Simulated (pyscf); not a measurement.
`[ClH]` + `[Cl][Zn][Cl]` → `[Cl][Zn][Cl]` + `[ClH]` (four-centre exchange; singlet surface; Cl–H, Cl–Zn broken, Cl–Zn, Cl–H formed). Single points on ωB97X-D3(BJ)/def2-SVP structures (PySCF, gas phase). Energies in kJ/mol from the separated reactants.

```
level                   barrier  reaction energy
----------------------  -------  ---------------
ωB97X-D3(BJ)/def2-TZVP      4.0              0.0
PBE/def2-TZVP              -3.5              0.0
r²SCAN/def2-TZVP           -7.3              0.0
B3LYP-D3(BJ)/def2-TZVP      ___              0.0
M06-2X/def2-TZVP            ___              0.0
ωB97M-D3(BJ)/def2-TZVP     15.0              0.0
```

Problem. What belongs in the gaps?

Solution. 
- B3LYP-D3(BJ)/def2-TZVP, barrier: 7.1
- M06-2X/def2-TZVP, barrier: -0.2

On the reactant side the descent ends in an adduct with a Cl–Zn contact, 32.7 kJ/mol under the separated species and 36.7 kJ/mol under the saddle at ωB97X-D3(BJ)/def2-TZVP. On the product side the descent ends in an adduct with a Cl–Zn contact, 32.8 kJ/mol under the separated species and 36.8 kJ/mol under the saddle at ωB97X-D3(BJ)/def2-TZVP. At PBE, r²SCAN and, barely, M06-2X the saddle lies under the separated reactants, which points to a path from their complex (located at ωB97X-D3(BJ) alone). At PBE, r²SCAN and, barely, M06-2X the saddle lies under the separated products, which points to a path from their complex (located at ωB97X-D3(BJ) alone). What is counted as formed (Cl–Zn) is already present as a longer contact in the reactant adduct; forming that adduct is a step of its own. What is counted as broken (Cl–Zn) persists as a longer contact in the product adduct; parting that adduct is a step of its own. One saddle was located; it need not be the lowest between these sides. Elements up to Kr have no core potential and no relativistic terms here.
